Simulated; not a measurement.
# Nudged elastic band run: AlH4N

The input (input.yaml):

```yaml
crystal:
  periodic: [false, false, false]
  atoms:
    - { symbol: Al, position_ang: [0.566211, 0.030564, 0.069434] }
    - { symbol: "N", position_ang: [0.968824, -0.034186, 1.801883] }
    - { symbol: H, position_ang: [0.293507, -0.133148, 2.549917] }
    - { symbol: H, position_ang: [1.906494, 0.022617, 2.180005] }
    - { symbol: H, position_ang: [1.763611, 0.188186, -0.958657] }
    - { symbol: H, position_ang: [-0.963547, -0.074034, -0.336182] }
basis:
  gaussian: { orbitals: "6-31G*" }
hamiltonian:
  xc: b3lyp
neb:
  order_check: false
  images: 5
  f_tol: 0.03
  max_iterations: 60
  final_atoms:
    - { symbol: Al, position_ang: [-0.01160718, -1.29798373, -0.01882242] }
    - { symbol: "N", position_ang: [1.20886254, 0.10521296, 1.27341568] }
    - { symbol: H, position_ang: [0.60227363, 0.54647308, 1.96750731] }
    - { symbol: H, position_ang: [1.9818933, -0.33606766, 1.77064859] }
    - { symbol: H, position_ang: [1.59329105, 0.8598029, 0.70201372] }
    - { symbol: H, position_ang: [-0.83961335, 0.12256145, -0.38836288] }
  initial_path:
    images:
      - { positions_ang: [[0.566211, 0.030564, 0.069434], [0.968824, -0.034186, 1.801883], [0.293507, -0.133148, 2.549917], [1.906494, 0.022617, 2.180005], [1.763611, 0.188186, -0.958657], [-0.963547, -0.074034, -0.336182]] }
      - { positions_ang: [[0.379254, 0.02446643, 0.04480555], [1.10408851, -0.02615338, 1.73921202], [0.35995201, -0.18233216, 2.41202572], [2.02100442, 0.09883917, 2.17048251], [1.76014097, 0.12546015, -0.5718536], [-1.08933992, -0.04028121, -0.48827219]] }
      - { positions_ang: [[0.192297, 0.01836886, 0.02017709], [1.23935301, -0.01812077, 1.67654103], [0.42639703, -0.23151632, 2.27413444], [2.13551485, 0.17506135, 2.16096002], [1.75667094, 0.0627343, -0.18505021], [-1.21513284, -0.00652841, -0.64036238]] }
      - { positions_ang: [[0.00534001, 0.01227128, -0.00445136], [1.37461752, -0.01008815, 1.61387005], [0.49284204, -0.28070049, 2.13624316], [2.25002527, 0.25128352, 2.15143753], [1.75320092, 8.45e-06, 0.20175319], [-1.34092576, 0.02722438, -0.79245257]] }
      - { positions_ang: [[-0.00030906, -0.42448039, -0.00924171], [1.31936586, 0.02834555, 1.50038526], [0.52931924, -0.00497596, 2.07999788], [2.16064795, 0.05549979, 2.02450789], [1.69989763, 0.2866066, 0.3685067], [-1.17382162, 0.0590034, -0.65775601]] }
      - { positions_ang: [[-0.00595812, -0.86123206, -0.01403206], [1.2641142, 0.06677925, 1.38690047], [0.56579644, 0.27074856, 2.02375259], [2.07127063, -0.14028393, 1.89757824], [1.64659434, 0.57320475, 0.53526021], [-1.00671748, 0.09078243, -0.52305944]] }
      - { positions_ang: [[-0.01160718, -1.29798373, -0.01882242], [1.20886254, 0.10521296, 1.27341568], [0.60227363, 0.54647308, 1.96750731], [1.9818933, -0.33606766, 1.77064859], [1.59329105, 0.8598029, 0.70201372], [-0.83961335, 0.12256145, -0.38836288]] }
```

Run as:

```bash
$ dft run input.yaml --threads 1 --pin off --max-ram 2048MiB --backend cpu --events-out ev --progress --plain --runs-dir out
```

Output, in part (warnings, iteration lines, the closing report on the highest movable image, with atoms numbered from 0):

```
NEB end point (image 0): max|allowed force component| = 1.059e-2 eV/Å (the criterion of neb.relax_end_points is 1.000e-2)
NEB end point (image 6): max|allowed force component| = 2.469e-2 eV/Å (the criterion of neb.relax_end_points is 1.000e-2)
NEB iter   1: max|band force component| = 4.096e0 eV/Å  barrier→ = 5.8060 eV  barrier← = 4.4401 eV  Δτ_max = 0.1929 Å  (162 SCF iters)
NEB iter   2: max|band force component| = 2.294e0 eV/Å  barrier→ = 4.8573 eV  barrier← = 3.4914 eV  Δτ_max = 0.1947 Å  (131 SCF iters)
NEB iter   3: max|band force component| = 2.193e0 eV/Å  barrier→ = 4.5881 eV  barrier← = 3.2222 eV  Δτ_max = 0.1967 Å  (128 SCF iters)
NEB iter   4: max|band force component| = 2.002e0 eV/Å  barrier→ = 4.2251 eV  barrier← = 2.8592 eV  Δτ_max = 0.2000 Å  (124 SCF iters)
NEB iter   5: max|band force component| = 1.643e0 eV/Å  barrier→ = 3.5872 eV  barrier← = 2.2213 eV  Δτ_max = 0.2000 Å  (122 SCF iters)
NEB iter   6: max|band force component| = 1.177e0 eV/Å  barrier→ = 3.0085 eV  barrier← = 1.6426 eV  Δτ_max = 0.1809 Å  (122 SCF iters)
NEB iter   7: max|band force component| = 7.457e-1 eV/Å  barrier→ = 3.0647 eV  barrier← = 1.6988 eV  Δτ_max = 0.1878 Å  (108 SCF iters)
NEB iter   8: max|band force component| = 7.002e-1 eV/Å  barrier→ = 3.2170 eV  barrier← = 1.8511 eV  Δτ_max = 0.2000 Å  (120 SCF iters)
NEB iter   9: max|band force component| = 1.263e0 eV/Å  barrier→ = 3.0738 eV  barrier← = 1.7079 eV  Δτ_max = 0.1015 Å  (121 SCF iters)
NEB iter  10: max|band force component| = 1.122e0 eV/Å  barrier→ = 2.9471 eV  barrier← = 1.5812 eV  Δτ_max = 0.0402 Å  (117 SCF iters)
NEB iter  11: max|band force component| = 1.113e0 eV/Å  barrier→ = 2.8997 eV  barrier← = 1.5338 eV  CI = image 3  Δτ_max = 0.1001 Å  (112 SCF iters)
NEB iter  12: max|band force component| = 1.946e-1 eV/Å  barrier→ = 3.0188 eV  barrier← = 1.6529 eV  CI = image 3  Δτ_max = 0.0346 Å  (120 SCF iters)
NEB iter  13: max|band force component| = 1.047e-1 eV/Å  barrier→ = 3.0163 eV  barrier← = 1.6504 eV  CI = image 3  Δτ_max = 0.0355 Å  (112 SCF iters)
NEB iter  14: max|band force component| = 4.452e-2 eV/Å  barrier→ = 3.0151 eV  barrier← = 1.6492 eV  CI = image 3  Δτ_max = 0.0107 Å  (109 SCF iters)
NEB iter  15: max|band force component| = 2.641e-2 eV/Å  barrier→ = 3.0147 eV  barrier← = 1.6488 eV  CI = image 3  Δτ_max = 0.0000 Å  (218 SCF iters)
Total energy: -8149.75382137 eV, -299.4979288337 hartree
Atom 0 at     0.465632    -0.378804    -0.319687 Å, force     0.000720     0.006052     0.005393 eV/Å
Atom 1 at     1.039248    -0.043806     1.492787 Å, force    -0.002791    -0.008809    -0.021112 eV/Å
Atom 2 at     0.557490     0.367551     2.302285 Å, force    -0.012019     0.008327     0.020659 eV/Å
Atom 3 at     1.925601    -0.441257     1.798993 Å, force     0.010924    -0.002820     0.004828 eV/Å
Atom 4 at     1.683102     0.646685     0.366913 Å, force    -0.000487    -0.002217    -0.009328 eV/Å
Atom 5 at    -1.135972    -0.150370    -0.334891 Å, force     0.003653    -0.000533    -0.000440 eV/Å
Dipole moment:     0.102430     0.018004     0.522790 e Å
```

It converged. Neighbouring images differ by up to 1.5 eV, so the band resolves the path poorly. A vibrational analysis at the climbing image gives one clearly imaginary mode, 1439i cm⁻¹: a first-order saddle point. The orbitals stay closed-shell, which can raise the energy where a bond breaks towards radicals; this wasn't checked here.

Final band (atoms are numbered from 1 in the order of the input):

```tsv
image	path coordinate (Å)	energy (kcal/mol)	Al1–H5 (Å)	N2–H5 (Å)
0	0.00	0.0	1.59	2.88
1	0.65	6.4	1.57	2.59
2	1.30	35.6	1.58	2.10
3	1.95	69.5	1.73	1.47
4	2.49	39.8	2.17	1.05
5	3.04	31.8	2.73	1.02
6	3.59	31.5	2.78	1.02
```

Time of the run: 45 s on 1 thread of Intel(R) Xeon(R) 6975P-C (Granite Rapids), with other jobs on the host, peak memory 0.1 GiB.
